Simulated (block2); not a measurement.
# [NO3]− (SMILES O=[N+]([O-])[O-]): DMRG/STO-6G

What is the energy change on altering one bond length of [NO3]− at DMRG/STO-6G? 

The calculation is run with block2 0.5.4.

## Step 1: The molecule

[NO3]− has 4 atoms, charge -1, and is taken as a singlet. As SMILES, `O=[N+]([O-])[O-]`. Geometry: relaxed at GFN2-xTB.

Bond lengths: O1–N2 1.235 Å, N2–O3 1.235 Å, N2–O4 1.235 Å. Angles: O1–N2–O3 120.0°, O1–N2–O4 120.0°, O3–N2–O4 120.0°.

## Step 2: The energy at DMRG/STO-6G

Contents of make_fcidump.py:

```python
import numpy as np
from pyscf import ao2mo, cc, dft, gto, lo, mcscf, mp, scf
from pyscf.tools import fcidump

geom = """
O      0.55888650     0.98328119     2.04160341
N     -0.01128166    -0.00642507     0.00593374
O      0.88427844    -2.08198686    -0.57334291
O     -1.43186438     1.10514963    -1.47421314
"""
mol = gto.M(
    atom=geom,
    basis="sto-6g",
    unit="bohr",
    charge=-1,
    verbose=3,
)
print("nao                            = %d" % (mol.nao))
mf = scf.RHF(mol)
mf.conv_tol = 1e-10
mf.max_cycle = 200
mf.kernel()
if not mf.converged:
    mf = mf.newton().run(mf.mo_coeff, mf.mo_occ)
print(f"E(HF)                          = {mf.e_tot:.10f}")
# MP2, CCSD and CCSD(T) with the same frozen core
ref = mf
pt = mp.MP2(ref, frozen=4).run()
mycc = cc.CCSD(ref, frozen=4)
mycc.max_cycle = 150
mycc.kernel()
print("E(MP2)                         = %.10f" % (pt.e_tot))
if mycc.converged:
    print(f"E(CCSD)                        = {mycc.e_tot:.10f}")
    print("CCSD(T) total energy           = %.10f" % (mycc.e_tot + mycc.ccsd_t()))
    print("T1                             = %.4f" % (mycc.get_t1_diagnostic()))
# a few density functionals on the same geometry and basis
ks = dft.RKS(mol, xc="camb3lyp").set(conv_tol=1e-9, verbose=3).run()
if ks.converged:
    print(f"E(CAM-B3LYP)                   = {ks.e_tot:.8f}")
ks = dft.RKS(mol, xc="blyp").set(conv_tol=1e-9, verbose=3).run()
if ks.converged:
    print(f"E(BLYP)                        = {ks.e_tot:.8f}")
ks = dft.RKS(mol, xc="b3lyp").set(conv_tol=1e-9, verbose=3).run()
if ks.converged:
    print(f"E(B3LYP)                       = {ks.e_tot:.8f}")
ks = dft.RKS(mol, xc="wb97x").set(conv_tol=1e-9, verbose=3).run()
if ks.converged:
    print("E(wB97X)                       = %.8f" % (ks.e_tot))
ks = dft.RKS(mol, xc="bhandhlyp").set(conv_tol=1e-9, verbose=3).run()
if ks.converged:
    print("E(BHLYP)                       = %.8f" % (ks.e_tot))
# split localisation
mo = mf.mo_coeff.copy()
for a, b in ((4, 16), (16, 20)):
    if b - a > 1:
        mo[:, a:b] = lo.PM(mol, mo[:, a:b]).kernel()
mf.mo_coeff = mo
# write the integrals of the correlated orbitals
cas = mcscf.CASCI(mf, 16, 24)
h1, ecore = cas.get_h1eff()
fcidump.from_integrals("FCIDUMP", h1, cas.get_h2eff(), 16, 24, nuc=ecore, ms=0)
```

Contents of input.conf:

```
sym c1
orbitals FCIDUMP
nelec 24
spin 0
irrep 1
occ 2 2 2 2 2 2 2 2 2 2 2 2 0 0 0 0
cbias 0.1
schedule
0 50 1E-07 1E-04
4 75 1E-07 1E-04
8 100 1E-07 1E-05
11 100 1E-08 0.0
end
maxiter 17
sweep_tol 1E-06
gaopt default
mem 1g
num_thrds 1
prefix ./tmp
outputlevel 1
onepdm
```

On the command line:

```sh
$ python make_fcidump.py && block2main input.conf
```

The log of the run:

```text
$ python make_fcidump.py
nao                            = 20
converged SCF energy = -277.600716818768
E(HF)                          = -277.6007168188
E(RMP2) = -277.787309711837  E_corr = -0.186592893068762
E(SCS-RMP2) = -277.785830247402  E_corr = -0.185113428633659
E(CCSD) = -277.8012244420141  E_corr = -0.2005076232457108
E(MP2)                         = -277.7873097118
E(CCSD)                        = -277.8012244420
CCSD(T) correction = -0.0145393658982634
CCSD(T) total energy           = -277.8157638079
T1                             = 0.0152
converged SCF energy = -278.820525156329
E(CAM-B3LYP)                   = -278.82052516
converged SCF energy = -278.870840419085
E(BLYP)                        = -278.87084042
converged SCF energy = -278.927743784087
E(B3LYP)                       = -278.92774378
converged SCF energy = -278.906153424104
E(wB97X)                       = -278.90615342
converged SCF energy = -278.814180545674
E(BHLYP)                       = -278.81418055

$ block2main input.conf

[... 33 lines left out ...]
integral sym error =            0
[... 54 lines left out ...]
Sweep =   13 | Direction = backward | Bond dimension =  100 | Noise =  0.00e+00 | Dav threshold =  1.00e-08
Time elapsed =     29.985 | E =    -277.8179073742 | DE = -1.06e-06 | DW = 3.62296e-05

Sweep =   14 | Direction =  forward | Bond dimension =  100 | Noise =  0.00e+00 | Dav threshold =  1.00e-08
Time elapsed =     32.620 | E =    -277.8179120624 | DE = -4.69e-06 | DW = 3.66589e-05

Sweep =   15 | Direction = backward | Bond dimension =  100 | Noise =  0.00e+00 | Dav threshold =  1.00e-08
Time elapsed =     35.342 | E =    -277.8179119646 | DE = 9.78e-08 | DW = 3.66530e-05

Final canonical form =  CRRRRRRRRRRRRRRR 0
DMRG Energy = -277.817911964563109
npdm string = ['(C+D)0']

Build NPDM MPO | Nsites =    16 | Nmaxops =  2 | SymbolFree = T | Cutoff = 0.00e+00
 Site =     0 /    16 .. L =        4 R =        1 M =            0 Tmid = 0.000 T = 0.000
 Site =     1 /    16 .. L =        4 R =       31 M =           31 Tmid = 0.000 T = 0.000
 Site =     2 /    16 .. L =        4 R =       29 M =           29 Tmid = 0.000 T = 0.000
 Site =     3 /    16 .. L =        4 R =       27 M =           27 Tmid = 0.000 T = 0.000
 Site =     4 /    16 .. L =        4 R =       25 M =           25 Tmid = 0.000 T = 0.000
 Site =     5 /    16 .. L =        4 R =       23 M =           23 Tmid = 0.000 T = 0.000
 Site =     6 /    16 .. L =        4 R =       21 M =           21 Tmid = 0.000 T = 0.000
 Site =     7 /    16 .. L =        4 R =       19 M =           19 Tmid = 0.000 T = 0.000
 Site =     8 /    16 .. L =        4 R =       17 M =           17 Tmid = 0.000 T = 0.000
 Site =     9 /    16 .. L =        4 R =       15 M =           15 Tmid = 0.000 T = 0.000
 Site =    10 /    16 .. L =        4 R =       13 M =           13 Tmid = 0.000 T = 0.000
 Site =    11 /    16 .. L =        4 R =       11 M =           11 Tmid = 0.000 T = 0.000
 Site =    12 /    16 .. L =        4 R =        9 M =            9 Tmid = 0.000 T = 0.000
 Site =    13 /    16 .. L =        4 R =        7 M =            7 Tmid = 0.000 T = 0.000
 Site =    14 /    16 .. L =        4 R =        5 M =            5 Tmid = 0.000 T = 0.000
 Site =    15 /    16 .. L =        1 R =        4 M =            4 Tmid = 0.000 T = 0.000
Ttotal =      0.001

Expectation | Direction =  forward | BRA bond dimension =  100 | KET bond dimension =  100
Time elapsed =      0.246
NPDM Sorting | Nsites =    16 | Nmaxops =  2 | DotSite = 2 | SymbolFree = T | Compressed = T | LowMem = F | Mem = 2.00 KB
Ttotal =      0.000

DMRG OCC =   1.975 1.995 1.975 1.995 1.949 1.995 1.975 1.989 1.989 1.989 1.950 1.949 0.151 0.042 0.042 0.042
```

It took 73 s on 1 thread of Intel Xeon at 2.50GHz (Skylake/Cascade Lake), shared host; peak memory 0.23 GiB.

## Step 3: The distorted shape: the energy at DMRG/STO-6G

Contents of integrals.py:

```python
from pyscf import ao2mo, cc, dft, gto, mcscf, mp, scf
from pyscf.tools import fcidump

geom = "mol.xyz"
mol = gto.M(
    atom=geom,
    basis="sto-6g",
    charge=-1,
    verbose=3,
    max_memory=2000,
)
print("nao: %d" % (mol.nao))
mf = scf.RHF(mol)
mf.conv_tol = 1e-10
mf.max_cycle = 200
mf.kernel()
if not mf.converged:
    mf = mf.newton().run(mf.mo_coeff, mf.mo_occ)
print("E(HF): %.10f" % (mf.e_tot))
ref = mf
pt = mp.MP2(ref, frozen=4).run()
mycc = cc.CCSD(ref, frozen=4)
mycc.max_cycle = 150
mycc.kernel()
print(f"MP2 total energy: {pt.e_tot:.10f}")
if mycc.converged:
    print("CCSD total energy: %.10f" % (mycc.e_tot))
    print(f"CCSD(T) total energy: {mycc.e_tot + mycc.ccsd_t():.10f}")
    print("T1 diagnostic: %.4f" % (mycc.get_t1_diagnostic()))
ks = dft.RKS(mol, xc="camb3lyp").set(conv_tol=1e-9, verbose=3).run()
if ks.converged:
    print(f"E(CAM-B3LYP): {ks.e_tot:.8f}")
ks = dft.RKS(mol, xc="blyp").set(conv_tol=1e-9, verbose=3).run()
if ks.converged:
    print(f"E(BLYP): {ks.e_tot:.8f}")
ks = dft.RKS(mol, xc="b3lyp").set(conv_tol=1e-9, verbose=3).run()
if ks.converged:
    print("E(B3LYP): %.8f" % (ks.e_tot))
ks = dft.RKS(mol, xc="wb97x").set(conv_tol=1e-9, verbose=3).run()
if ks.converged:
    print("E(wB97X): %.8f" % (ks.e_tot))
ks = dft.RKS(mol, xc="bhandhlyp").set(conv_tol=1e-9, verbose=3).run()
if ks.converged:
    print(f"E(BHLYP): {ks.e_tot:.8f}")
cas = mcscf.CASCI(mf, 16, 24)
h1, ecore = cas.get_h1eff()
fcidump.from_integrals("FCIDUMP", h1, cas.get_h2eff(), 16, 24, nuc=ecore, ms=0)
```

Contents of block.conf:

```
sym c1
orbitals FCIDUMP
nelec 24
spin 0
irrep 1
schedule
0 200 1E-07 1E-04
2 400 1E-07 1E-05
4 400 1E-08 0.0
end
maxiter 10
sweep_tol 1E-06
fiedler
mem 2g
num_thrds 1
prefix ./tmp
outputlevel 2
onepdm
```

On the command line:

```sh
$ python integrals.py && block2main block.conf
```

The log of the run:

```text
$ python integrals.py
nao: 20
converged SCF energy = -277.51588547251
E(HF): -277.5158854725
E(RMP2) = -277.690790657862  E_corr = -0.17490518535166
E(SCS-RMP2) = -277.693644051115  E_corr = -0.177758578604975
E(CCSD) = -277.7184328893816  E_corr = -0.2025474168714661
MP2 total energy: -277.6907906579
CCSD total energy: -277.7184328894
CCSD(T) correction = -0.0143052006793525
CCSD(T) total energy: -277.7327380901
T1 diagnostic: 0.0241
converged SCF energy = -278.711930610553
E(CAM-B3LYP): -278.71193061
SCF not converged.
SCF energy = -278.396664295926
converged SCF energy = -278.83172611127
E(B3LYP): -278.83172611
converged SCF energy = -278.793831206149
E(wB97X): -278.79383121
converged SCF energy = -278.709851346463
E(BHLYP): -278.70985135

$ block2main block.conf

********************************** INPUT START **********************************
sym                                                             c1
orbitals                                                   FCIDUMP
nelec                                                           24
spin                                                             0
irrep                                                            1
maxiter                                                         10
sweep_tol                                                    1E-06
fiedler
mem                                                             2g
num_thrds                                                        1
prefix                                                       ./tmp
outputlevel                                                      2
onepdm
schedule                  Sweep   0-   1 : Mmps =   200 Noise =    0.0001 DavTol =     1e-07
[... 56 lines left out ...]
 --> Site =    6-   7 .. Mmps =  200 Ndav =  22 E =   -275.6174222113 Error = 4.91e-07 FLOPS = 6.57e+09 Tdav = 3.45 T = 3.91
[... 21 lines left out ...]
 <-- Site =   10-  11 .. Mmps =  200 Ndav =   2 E =   -277.7169898009 Error = 2.13e-08 FLOPS = 7.32e+09 Tdav = 0.07 T = 0.21
[... 21 lines left out ...]
 --> Site =    2-   3 .. Mmps =   34 Ndav =   1 E =   -277.7239813391 Error = 1.80e-16 FLOPS = 1.98e+09 Tdav = 0.01 T = 0.07
[... 21 lines left out ...]
 <-- Site =   14-  15 .. Mmps =    3 Ndav =   1 E =   -277.7240913736 Error = 0.00e+00 FLOPS = 3.61e+08 Tdav = 0.00 T = 0.00
[... 12 lines left out ...]
 <-- Site =    1-   2 .. Mmps =   58 Ndav =   1 E =   -277.7354639546 Error = 4.12e-15 FLOPS = 1.23e+09 Tdav = 0.00 T = 0.09
[... 21 lines left out ...]
 --> Site =   11-  12 .. Mmps =  125 Ndav =   1 E =   -277.7372481352 Error = 1.19e-16 FLOPS = 3.58e+09 Tdav = 0.08 T = 0.43
[... 21 lines left out ...]
 <-- Site =    5-   6 .. Mmps =  400 Ndav =   3 E =   -277.7372568845 Error = 6.83e-10 FLOPS = 7.62e+09 Tdav = 1.53 T = 2.58
[... 21 lines left out ...]
 --> Site =    7-   8 .. Mmps =  400 Ndav =   4 E =   -277.7372597544 Error = 7.28e-07 FLOPS = 1.18e+10 Tdav = 4.25 T = 6.05
[... 21 lines left out ...]
 <-- Site =    9-  10 .. Mmps =  400 Ndav =   3 E =   -277.7372577008 Error = 1.13e-07 FLOPS = 8.42e+09 Tdav = 1.75 T = 2.61
[... 60 lines left out ...]
 --> Site =    1-   2 .. Nterms =           29 Error =  0.000000000000/ 0.000000000000 FLOPS = 1.84e+08 Tmult = 0.00 T = 0.01
[... 7 lines left out ...]
 --> Site =    9-  10 .. Nterms =           13 Error =  0.000000000000/ 0.000000000000 FLOPS = 9.11e+09 Tmult = 0.01 T = 0.06
 --> Site =   10-  11 .. Nterms =           11 Error =  0.000000000000/ 0.000000000000 FLOPS = 6.77e+09 Tmult = 0.01 T = 0.07
 --> Site =   11-  12 .. Nterms =            9 Error =  0.000000000000/ 0.000000000000 FLOPS = 5.36e+09 Tmult = 0.00 T = 0.05
 --> Site =   12-  13 .. Nterms =            7 Error =  0.000000000000/ 0.000000000000 FLOPS = 2.42e+09 Tmult = 0.00 T = 0.05
 --> Site =   13-  14 .. Nterms =            5 Error =  0.000000000000/ 0.000000000000 FLOPS = 8.41e+08 Tmult = 0.00 T = 0.02
 --> Site =   14-  15 .. Nterms =            4 Error =  0.000000000000/ 0.000000000000 FLOPS = 4.35e+07 Tmult = 0.00 T = 0.00
[... 7 lines left out ...]
NPDM Sorting | Nsites =    16 | Nmaxops =  2 | DotSite = 2 | SymbolFree = T | Compressed = T | LowMem = F | Mem = 2.00 KB
 Site =     0 ..  T = 0.000
 Site =     1 ..  T = 0.000
 Site =     2 ..  T = 0.000
 Site =     3 ..  T = 0.000
 Site =     4 ..  T = 0.000
 Site =     5 ..  T = 0.000
 Site =     6 ..  T = 0.000
 Site =     7 ..  T = 0.000
 Site =     8 ..  T = 0.000
 Site =     9 ..  T = 0.000
 Site =    10 ..  T = 0.000
 Site =    11 ..  T = 0.000
 Site =    12 ..  T = 0.000
 Site =    13 ..  T = 0.000
 Site =    14 ..  T = 0.000
Ttotal =      0.000

DMRG OCC =   1.993 1.993 1.996 1.989 1.985 1.958 1.972 1.740 1.943 1.975 1.896 1.783 0.338 0.354 0.047 0.039
```

It took 6.1 min on 1 thread of Intel Xeon at 2.50GHz (Skylake/Cascade Lake), shared host; peak memory 0.67 GiB.

## Step 4: Results

At DMRG/STO-6G, 4 core orbitals frozen:

| quantity | value |
| --- | --- |
| run 1, DMRG/STO-6G: total energy | -277.81791 Eh |
| run 1, DMRG/STO-6G: T1 diagnostic of the CCSD step | 0.015 |
| distorted shape: total energy | -277.73726 Eh |
| distorted shape: T1 diagnostic of the CCSD step | 0.024 |
| energy change with the N2–O4 bond stretched from 1.235 to 2.223 Å | 2.195 eV |

**Reading.** With the N2–O4 bond stretched from 1.235 to 2.223 Å the energy rises by 2.19 eV (51 kcal/mol). The first shape isn't relaxed at this level, so the change isn't measured from a minimum. The minimal basis adds a large error of its own. The T1 diagnostic (distorted shape) of 0.024 is above the customary mark for such species, so a single reference may not serve.
